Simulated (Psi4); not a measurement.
# USCS-MP2/6-31+G(d,p) (DKH3, density fitting, Cartesian functions) run of SiH3 (silyl radical)

What is the vertical ionisation energy of SiH3 (silyl radical) at USCS-MP2/6-31+G** (DKH3, density fitting, Cartesian functions)? The job is set up through a Python script.

The calculation is run with Psi4 1.11.

2 further runs of the same task are left out: 1 that didn't finish, 1 set aside as unsound or not needed.

### 1 The system as given

The species is SiH3 (4 atoms), meant as a doublet with charge 0. SMILES: `[SiH3]`. Geometry: relaxed at GFN2-xTB.

Bond lengths: Si1–H2 1.449 Å, Si1–H3 1.449 Å, Si1–H4 1.448 Å. Angles: H2–Si1–H3 115.4°, H2–Si1–H4 115.4°, H3–Si1–H4 115.3°.

### 2 Energy and gradient at USCS-MP2/6-31+G(d,p) (DKH3, density fitting, Cartesian functions)

The input, h3si.xyz:

```xyz
4
H3Si
Si     0.206560    -0.018900    -0.115090
H      0.587110     0.661780     1.105640
H     -0.194960    -1.401590     0.043390
H     -0.598710     0.758710    -1.033940
```

The input, h3si.py:

```python
import psi4

psi4.set_memory('1600 MB')
psi4.set_num_threads(1)
psi4.set_output_file('h3si.out', False)

with open('h3si.xyz') as f:
    atoms = ''.join(f.readlines()[2:])
m = psi4.geometry('0 2\n' + atoms + 'symmetry c1')

psi4.set_options({
    'reference': 'uhf',
    'scf_type': 'df',
    'freeze_core': True,
    'mp2_type': 'df',
    'relativistic': 'dkh',
    'dkh_order': 3,
})

result = psi4.gradient('scs-mp2/6-31+G**')
print('gradient / Eh bohr^-1')
print(result.np.round(6))
```

Launch:

```console
$ python h3si.py
```

h3si.out:

```text
[...]
  Running in c1 symmetry.
[...]
  Nuclear repulsion =   15.992868637046458
[...]
  Multiplicity = 2
[...]
  Nalpha       = 9
  Nbeta        = 8
[...]
    Number of basis functions: 38
[...]
   @DF-UHF iter   1:  -291.12637983835316   -5.26060e-01   2.66851e-03 DIIS/ADIIS
[...]
	SCS-MP2 Total Energy (a.u.)        :  -291.23973187953550
	SOS-MP2 Total Energy (a.u.)        :  -291.23623543671323
[...]
   @DF-UHF iter  14:  -291.14210533709229   -5.68434e-14   4.90096e-11 DIIS
[...]
   @S^2 Observed:                7.562190108E-01
[...]
    Orbital Energies [Eh]
    ---------------------
    Alpha Occupied:
       1A    -68.946975     2A     -6.159269     3A     -4.248308
       4A     -4.238182     5A     -4.238172     6A     -0.738705
       7A     -0.502164     8A     -0.502022     9A     -0.314042
    Alpha Virtual:
      10A      0.066596    11A      0.086172    12A      0.086197
      13A      0.093071    14A      0.191949    15A      0.192013
      16A      0.208320    17A      0.447943    18A      0.491658
      19A      0.491676    20A      0.495895    21A      0.762290
      22A      0.762303    23A      0.868286    24A      0.868425
      25A      0.871185    26A      1.222291    27A      1.434538
[...]
  @DF-UHF Final Energy:  -291.14210533709229
   => Energetics <=
    Nuclear Repulsion Energy =             15.9812631216424954
    One-Electron Energy =                -434.8853318419839979
    Two-Electron Energy =                 127.7619633832491957
    Total Energy =                       -291.1421053370922891
  UHF NO Occupations:
  HONO-2 :    7  A 1.9996337
  HONO-1 :    8  A 1.9976212
[...]
 Multipole Moments:
 ------------------------------------------------------------------------------------
     Multipole            Electronic (a.u.)      Nuclear  (a.u.)        Total (a.u.)
 ------------------------------------------------------------------------------------
 L = 1.  Multiply by 2.5417464519 to convert [e a0] to [Debye]
 Dipole X            :          0.6530563           -0.6984447           -0.0453885
 Dipole Y            :         -0.0596609            0.0639069            0.0042460
 Dipole Z            :         -0.3632298            0.3891557            0.0259259
 Magnitude           :                                                    0.0524433
[...]
	SOS-MP2 Total Energy (a.u.)        :  -291.23627567125635
	SCSN-MP2 Total Energy (a.u.)       :  -291.16056244781731
[...]
	SOS-PI-MP2 Total Energy (a.u.)     :  -291.25197072695039
[...]
	MP2 Total Energy (a.u.)            :  -291.23106761029248
[...]
```

The script printed:

```text
gradient / Eh bohr^-1
[[-0.016381  0.001537  0.009089]
 [ 0.002333 -0.003587 -0.008124]
 [ 0.006026  0.006218 -0.003109]
 [ 0.008023 -0.004168  0.002144]]
```

Run time: 6.6 s. Hardware: 1 thread of INTEL XEON PLATINUM 8581C at 2.30GHz (Emerald Rapids), shared host; peak memory 0.21 GiB.

### 3 The singlet cation at the same level

The input, h3si.py:

```python
import psi4

psi4.set_memory(1600000000)
psi4.set_num_threads(1)
psi4.core.set_output_file('run.log', False)

m = psi4.geometry("""
1 1
Si     0.206560    -0.018900    -0.115090
H      0.587110     0.661780     1.105640
H     -0.194960    -1.401590     0.043390
H     -0.598710     0.758710    -1.033940
symmetry c1
""")

options = {'reference': 'uhf', 'scf_type': 'df', 'freeze_core': True, 'mp2_type': 'df', 'relativistic': 'dkh', 'dkh_order': 3}
psi4.set_options(options)

E = psi4.gradient("scs-mp2/6-31+G**")
print('gradient / Eh bohr^-1')
print(E.np.round(6))
```

Launch:

```console
$ python h3si.py
```

run.log:

```text
[...]
  Running in c1 symmetry.
[...]
  Nuclear repulsion =   15.992868637046458
[...]
  Multiplicity = 1
[...]
  Nalpha       = 8
  Nbeta        = 8
[...]
    Number of basis functions: 38
[...]
   @DF-UHF iter   1:  -290.82265435494509   -2.22334e-01   4.16898e-03 DIIS/ADIIS
[...]
	SCS-MP2 Total Energy (a.u.)        :  -290.94450632331541
	SOS-MP2 Total Energy (a.u.)        :  -290.94257000672883
[...]
   @DF-UHF iter  11:  -290.85191097204500    1.70530e-13   5.78975e-11 DIIS
[...]
   @S^2 Observed:                7.105427358E-15
[...]
    Orbital Energies [Eh]
    ---------------------
    Alpha Occupied:
       1A    -69.288590     2A     -6.493697     3A     -4.576094
       4A     -4.572352     5A     -4.572342     6A     -0.995002
       7A     -0.773297     8A     -0.773137
    Alpha Virtual:
       9A     -0.267508    10A     -0.103760    11A     -0.070804
      12A     -0.070743    13A     -0.053662    14A     -0.035621
      15A     -0.035564    16A     -0.012144    17A      0.219812
      18A      0.253569    19A      0.253604    20A      0.275765
      21A      0.478883    22A      0.478899    23A      0.600383
      24A      0.600483    25A      0.600691    26A      0.961354
[...]
  @DF-UHF Final Energy:  -290.85191097204500
   => Energetics <=
    Nuclear Repulsion Energy =             15.9812631216424954
    One-Electron Energy =                -429.5773266944180477
    Two-Electron Energy =                 122.7441526007305299
    Total Energy =                       -290.8519109720450615
  UHF NO Occupations:
  HONO-2 :    6  A 2.0000000
  HONO-1 :    7  A 2.0000000
[...]
 Multipole Moments:
 ------------------------------------------------------------------------------------
     Multipole            Electronic (a.u.)      Nuclear  (a.u.)        Total (a.u.)
 ------------------------------------------------------------------------------------
 L = 1.  Multiply by 2.5417464519 to convert [e a0] to [Debye]
 Dipole X            :          1.0158358           -0.6984447            0.3173910
 Dipole Y            :         -0.0932931            0.0639069           -0.0293863
 Dipole Z            :         -0.5664162            0.3891557           -0.1772604
 Magnitude           :                                                    0.3647217
[...]
	SOS-MP2 Total Energy (a.u.)        :  -290.95017297874642
	SCSN-MP2 Total Energy (a.u.)       :  -290.86213666064856
[...]
	SOS-PI-MP2 Total Energy (a.u.)     :  -290.95773159464653
[...]
	MP2 Total Energy (a.u.)            :  -290.93330718138901
[...]
```

The script printed:

```text
gradient / Eh bohr^-1
[[ 0.039715 -0.003598 -0.022224]
 [-0.016775 -0.002277  0.001661]
 [-0.012596  0.008796  0.007324]
 [-0.010344 -0.002921  0.013239]]
```

Run time: 6.3 s. Hardware: 1 thread of INTEL XEON PLATINUM 8581C at 2.30GHz (Emerald Rapids), shared host; peak memory 0.21 GiB.

### 4 Summary of results

At USCS-MP2/6-31+G** (DKH3, density fitting, Cartesian functions):

| quantity | value |
| --- | --- |
| doublet SiH3: total energy | -291.23973 Eh |
| doublet SiH3: correlation energy | -97.7 mEh |
| doublet SiH3: ⟨S²⟩ of the reference determinant | 0.756 |
| doublet SiH3: largest force on an atom | 0.967 eV/Å |
| singlet cation: total energy | -290.94451 Eh |
| singlet cation: correlation energy | -92.6 mEh |
| singlet cation: largest force on an atom | 2.348 eV/Å |
| vertical ionisation energy (to the singlet cation) | 8.033 eV |

**Reading.** The vertical ionisation energy comes to 8.03 eV (185 kcal/mol). The largest force (doublet SiH3) is 0.97 eV/Å: the shape isn't a stationary point for this species at this level. 
